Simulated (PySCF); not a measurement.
C2H2O2, charge +1, doublet, geometry from GFN2-xTB of the parent state (a state made from the parent by changing its charge; the spin is typed, not shown lowest).

PySCF was given this input:
```python
from pyscf import gto, scf, dft

mol = gto.M(
    atom='''
C     0.02026430    0.75833993    0.00748046
C    -0.02026430   -0.75833993   -0.00748046
O     1.03960208    1.38537393    0.03158832
H    -0.97907997    1.22841153   -0.00597192
O    -1.03960208   -1.38537393   -0.03158832
H     0.97907997   -1.22841153    0.00597192
''',
    basis='def2-sv(p)',
    charge=1,
    spin=1,
    verbose=4,
)

mf = dft.UKS(mol)
mf.xc = 'tpss'
mf.kernel()
mf.analyze()
```

Question: Predict the number of basis functions from PySCF with TPSS/def2-SV(P).

Answer: 60

Question: What nuclear repulsion energy does TPSS/def2-SV(P) give?

Answer: 102.2268 Eh

Question: What HOMO energy does TPSS/def2-SV(P) give?

Answer: -14.90 eV

These values belong to the state on which the SCF converged, which isn't shown to be the lowest.
